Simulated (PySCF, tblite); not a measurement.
# C₃H₄N₂: deprotonation, part 3 of 3

tblite 0.8.0 and PySCF 2.14.0. Atoms count from 0. Earlier steps stand in the parts before.

## 25. Harmonic vibrations (C₃H₃N₂−, [c-]1c[nH]cn1, multiplicity 1): PBE0-D3(BJ)/ma-def2-SVP

What the job is given:

```
{"job": {"xc": "PBE0", "basis": "ma-def2-SVP", "d3": "d3bj", "grid": 2, "kind": "hessian"}, "charge": -1, "multiplicity": 1}
C     -0.865145    -0.980282     0.106667
C     -0.888166     0.373389    -0.207163
N      0.407033     0.893979    -0.156863
C      1.202858    -0.156349     0.189253
N      0.514069    -1.260314     0.352484
H     -1.721207     1.030851    -0.468546
H      0.716055     1.840521    -0.336010
H      2.286790    -0.037643     0.304220
```

Log:

```text
coarse grid: 7248 points
cycle   1  E = -224.9914319069  dE =  8.760e-01  |g| = 6.135e-01  |ddm| = 3.890e+00
cycle   2  E = -223.4797972596  dE =  1.512e+00  |g| = 1.905e+00  |ddm| = 1.075e+02
cycle   3  E = -225.1021892329  dE = -1.622e+00  |g| = 2.493e-01  |ddm| = 1.065e+02
cycle   4  E = -225.1172490606  dE = -1.506e-02  |g| = 1.390e-01  |ddm| = 2.023e+00
cycle   5  E = -225.1219964639  dE = -4.747e-03  |g| = 2.917e-02  |ddm| = 4.449e-01
cycle   6  E = -225.1222126639  dE = -2.162e-04  |g| = 1.279e-02  |ddm| = 4.800e-01
cycle   7  E = -225.1222490929  dE = -3.643e-05  |g| = 2.881e-03  |ddm| = 5.419e-02
cycle   8  E = -225.1222510094  dE = -1.917e-06  |g| = 1.264e-03  |ddm| = 4.507e-02
final grid: 71728 points
cycle   9  E = -225.1482895863  dE = -1.302e-05  |g| = 6.020e-03  |ddm| = 6.677e-02
cycle  10  E = -225.1482774719  dE =  1.211e-05  |g| = 9.124e-03  |ddm| = 1.191e-01
cycle  11  E = -225.1482991840  dE = -2.171e-05  |g| = 1.891e-03  |ddm| = 6.652e-02
cycle  12  E = -225.1483000382  dE = -8.542e-07  |g| = 2.218e-04  |ddm| = 5.054e-03
cycle  13  E = -225.1483000485  dE = -1.025e-08  |g| = 9.475e-05  |ddm| = 6.811e-04
cycle  14  E = -225.1483000503  dE = -1.834e-09  |g| = 1.581e-05  |ddm| = 5.055e-04
cycle  15  E = -225.1483000504  dE = -6.389e-11  |g| = 6.719e-06  |ddm| = 2.529e-04
converged SCF energy = -225.1483000504

mode    cm-1
  1     347.3
  2     632.6
  3     655.1
  4     690.4
  5     747.7
  6     843.7
  7     927.0
  8    1027.7
  9    1043.8
 10    1098.8
 11    1177.9
 12    1278.5
 13    1379.4
 14    1461.3
 15    1513.9
 16    3170.6
 17    3211.2
 18    3650.3
ZPE 148.679  H(298)-E 161.494  G(298)-E 79.491 kJ/mol  S 275.04 J/(mol K)
```

It took 1.8 min on 1 thread of Intel Xeon Platinum 8259CL at 2.50GHz, shared host; peak memory 1.5 GiB.

Zero-point energy 148.68 kJ/mol (xTB gave 139.06).

## 26. Single point (C3H3N2−, [c-]1c[nH]cn1, multiplicity 1): wB97X-D3(BJ)/ma-def2-TZVP

Geometry: PBE0-D3(BJ)/ma-def2-SVP.

The job, as its differences from that of step 25:

```diff
@@ -1,2 +1,2 @@
-{"job": {"xc": "PBE0", "basis": "ma-def2-SVP", "d3": "d3bj", "grid": 2, "kind": "hessian"}, "charge": -1, "multiplicity": 1}
+{"job": {"kind": "sp", "xc": "wB97X", "basis": "ma-def2-TZVP", "d3": "d3bj", "grid": 2}, "charge": -1, "multiplicity": 1}
 C     -0.865145    -0.980282     0.106667
```

Log:

```text
coarse grid: 7248 points
cycle   1  E = -225.6091994094  dE =  1.062e+00  |g| = 6.361e-01  |ddm| = 2.423e+00
cycle   2  E = -225.5416702634  dE =  6.753e-02  |g| = 8.924e-01  |ddm| = 1.109e+01
cycle   3  E = -225.7402449771  dE = -1.986e-01  |g| = 6.924e-02  |ddm| = 9.073e+00
cycle   4  E = -225.7415800149  dE = -1.335e-03  |g| = 4.679e-02  |ddm| = 6.499e-01
cycle   5  E = -225.7421795326  dE = -5.995e-04  |g| = 1.219e-02  |ddm| = 2.019e-01
cycle   6  E = -225.7422727063  dE = -9.317e-05  |g| = 4.141e-03  |ddm| = 1.594e-01
cycle   7  E = -225.7422885866  dE = -1.588e-05  |g| = 2.045e-03  |ddm| = 6.252e-02
cycle   8  E = -225.7422918311  dE = -3.245e-06  |g| = 4.775e-04  |ddm| = 2.909e-02
final grid: 71728 points
cycle   9  E = -225.7258875604  dE = -3.514e-05  |g| = 2.061e-03  |ddm| = 4.592e-02
cycle  10  E = -225.7258883907  dE = -8.303e-07  |g| = 1.459e-03  |ddm| = 8.885e-03
cycle  11  E = -225.7258888800  dE = -4.893e-07  |g| = 3.034e-04  |ddm| = 3.442e-03
cycle  12  E = -225.7258889252  dE = -4.524e-08  |g| = 1.332e-04  |ddm| = 2.221e-03
cycle  13  E = -225.7258889321  dE = -6.933e-09  |g| = 3.997e-05  |ddm| = 7.135e-04
converged SCF energy = -225.7258889321
```

It took 8.7 s on 1 thread of Intel Xeon Platinum 8259CL at 2.50GHz, shared host; peak memory 0.63 GiB.

## 27. Single point (C₃H₃N₂ radical): wB97X-D3(BJ)/ma-def2-TZVP

Geometry: PBE0-D3(BJ)/ma-def2-SVP, that of another charge or spin state.

The job, as its differences from that of step 26:

```diff
@@ -1,2 +1,2 @@
-{"job": {"kind": "sp", "xc": "wB97X", "basis": "ma-def2-TZVP", "d3": "d3bj", "grid": 2}, "charge": -1, "multiplicity": 1}
+{"job": {"kind": "sp", "xc": "wB97X", "basis": "ma-def2-TZVP", "d3": "d3bj", "grid": 2}, "charge": 0, "multiplicity": 2}
 C     -0.865145    -0.980282     0.106667
```

Log:

```text
final grid: 71728 points
cycle   1  E = -225.6196600303  dE = -2.525e-02  |g| = 3.305e-01  |ddm| = 1.001e+00
cycle   2  E = -225.6186745263  dE =  9.855e-04  |g| = 3.286e-01  |ddm| = 4.206e-01
cycle   3  E = -225.6725304413  dE = -5.386e-02  |g| = 4.009e-02  |ddm| = 2.374e-01
cycle   4  E = -225.6732535562  dE = -7.231e-04  |g| = 1.326e-02  |ddm| = 2.889e-02
cycle   5  E = -225.6734218409  dE = -1.683e-04  |g| = 7.102e-03  |ddm| = 1.698e-02
cycle   6  E = -225.6734899778  dE = -6.814e-05  |g| = 3.218e-03  |ddm| = 1.010e-02
cycle   7  E = -225.6735336551  dE = -4.368e-05  |g| = 1.983e-03  |ddm| = 1.055e-02
cycle   8  E = -225.6735523254  dE = -1.867e-05  |g| = 1.121e-03  |ddm| = 8.313e-03
cycle   9  E = -225.6735569766  dE = -4.651e-06  |g| = 5.122e-04  |ddm| = 4.167e-03
cycle  10  E = -225.6735581122  dE = -1.136e-06  |g| = 2.303e-04  |ddm| = 2.225e-03
cycle  11  E = -225.6735583609  dE = -2.488e-07  |g| = 1.291e-04  |ddm| = 9.257e-04
cycle  12  E = -225.6735584065  dE = -4.554e-08  |g| = 9.299e-05  |ddm| = 2.964e-04
cycle  13  E = -225.6735584290  dE = -2.255e-08  |g| = 4.168e-05  |ddm| = 2.469e-04
cycle  14  E = -225.6735584342  dE = -5.211e-09  |g| = 2.615e-05  |ddm| = 1.221e-04
converged SCF energy = -225.6735584342
```

It took 21 s on 1 thread of Intel Xeon Platinum 8259CL at 2.50GHz, shared host; peak memory 0.71 GiB.

## 28. Deprotonation: wB97X-D3(BJ)/ma-def2-TZVP

This step combines the energies above: geometries from PBE0-D3(BJ)/ma-def2-SVP, zero-point and thermal terms from PBE0-D3(BJ)/ma-def2-SVP.

What the job is given:

```
{"job": {"kind": "ac", "geom": {"xc": "PBE0", "basis": "ma-def2-SVP", "d3": "d3bj", "grid": 1}, "hess": 1, "level": {"xc": "wB97X", "basis": "ma-def2-TZVP", "d3": "d3bj"}}, "charge": 0, "multiplicity": 1}
C     -0.804527    -0.931040     0.076473
C     -0.889288     0.411159    -0.208102
N      0.400595     0.872921    -0.130094
C      1.192429    -0.186171     0.191482
N      0.493560    -1.285931     0.322686
H     -1.615049    -1.657327     0.115545
H     -1.728485     1.057685    -0.451651
H      0.705516     1.824744    -0.283186
H      2.271288    -0.093865     0.316586
```

Output (the driver's rows laid out field by field):

```text
deprotonation site by site, wB97X-D3(BJ)/ma-def2-TZVP // PBE0-D3(BJ)/ma-def2-SVP

row 1
  formula                 C3H3N2
  charge                  -1
  multiplicity            1
  smiles                  c1c[n-]cn1
  kept                    yes
  pieces                  1
  point_group             C2v
  atom                    2
  element                 N
  electronic              1505.13
  enthalpy                1474.66
  free_energy             1444.78
  share_gas               1.0

row 2
  formula                 C3H3N2
  charge                  -1
  multiplicity            1
  smiles                  [c-]1cnc[nH]1
  kept                    yes
  pieces                  1
  point_group             Cs
  atom                    1
  element                 C
  electronic              1667.99
  enthalpy                1637.95
  free_energy             1605.82
  share_gas               6.124e-29

row 3
  formula                 C3H3N2
  charge                  -1
  multiplicity            1
  smiles                  [c-]1ncc[nH]1
  kept                    yes
  pieces                  1
  point_group             Cs
  atom                    3
  element                 C
  electronic              1676.99
  enthalpy                1645.0
  free_energy             1612.4
  share_gas               4.308e-30

row 4
  formula                 C3H3N2
  charge                  -1
  multiplicity            1
  smiles                  [c-]1c[nH]cn1
  kept                    yes
  pieces                  1
  point_group             Cs
  atom                    0
  element                 C
  electronic              1744.26
  enthalpy                1710.8
  free_energy             1677.43
  vertical_detachment_ev  1.424
  share_gas               1.744e-41
```

Run time: 11 min. Hardware: 1 thread of Intel Xeon Platinum 8259CL at 2.50GHz, shared host; peak memory 0.71 GiB.

Energy needed to remove a proton (kJ/mol, gas phase, 298 K for the thermal columns):

```
site        product  electronic  enthalpy  free energy
  N2     c1c[n-]cn1      1505.1    1474.7       1444.8
  C1  [c-]1cnc[nH]1      1668.0    1638.0       1605.8
  C3  [c-]1ncc[nH]1      1677.0    1645.0       1612.4
  C0  [c-]1c[nH]cn1      1744.3    1710.8       1677.4
```

## 29. Summary of results

What follows sums up all 3 parts.

| quantity | value |
| --- | --- |
| strongest single infrared mode (GFN2-xTB) | 1450 cm⁻¹, 68 km/mol |
| zero-point energy (GFN2-xTB) | 43.4 kcal/mol |
| point group | Cs |
| rotational constants (main isotopes) | 9.79, 9.44, 4.81 GHz |
| ΔH of deprotonation, N2 (wB97X-D3(BJ)/ma-def2-TZVP) | 1474.7 kJ/mol |
| ΔH of deprotonation, C1 (wB97X-D3(BJ)/ma-def2-TZVP) | 1638.0 kJ/mol |
| ΔH of deprotonation, C3 (wB97X-D3(BJ)/ma-def2-TZVP) | 1645.0 kJ/mol |
| ΔH of deprotonation, C0 (wB97X-D3(BJ)/ma-def2-TZVP) | 1710.8 kJ/mol |

In words: All 21 modes are real, so the xTB geometry is a minimum. The strongest single mode, at 1450 cm⁻¹, is carried by C3, C1, C0, N4. Unscaled tight-binding wavenumbers are off by several per cent, some by more. Its intensities can rank the bands wrongly. Relaxing lowered the energy by 0.032 eV in 2 steps; the close pair that moved most is C3–H8, from 1.071 to 1.090 Å (PBE0/ma-def2-SVP). At wB97X-D3(BJ)/ma-def2-TZVP the ΔH of deprotonation runs from 1474.7 kJ/mol (N2) to 1710.8 kJ/mol (C0).
